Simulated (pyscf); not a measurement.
Routes from `[BH2][PH2]` + `[H][H]`

Candidate steps break at most two bonds and form at most two. Each was searched with GFN2-xTB (tblite) first. Single points on ωB97X-D3(BJ)/def2-SVP structures (PySCF, gas phase). Energies: ωB97M-D3(BJ)/def2-TZVP, kcal/mol, from the separated reactants, singlet surface; ΔG‡ with ideal gas, 1 atm, RRHO with modes under 100 cm⁻¹ raised to 100, one conformer, R ln 2 for chiral ones without a mode under 150 cm⁻¹.

```
products                      type   ΔE‡    ΔE  ΔG‡ 298 K  ΔG‡ 900 K  ν‡ (cm⁻¹)
------------  --------------------  ----  ----  ---------  ---------  ---------
PH₃ + BH₃     four-centre exchange  10.8  +2.7       21.5       39.3       833i
H₂B–PH₂ + H₂  four-centre exchange  84.0   0.0       90.1      107.1      2368i
```

Plain bond fissions and candidates not yet searched are not listed, and one of them may be faster. Each barrier is that of the saddle found; lower ones may exist.
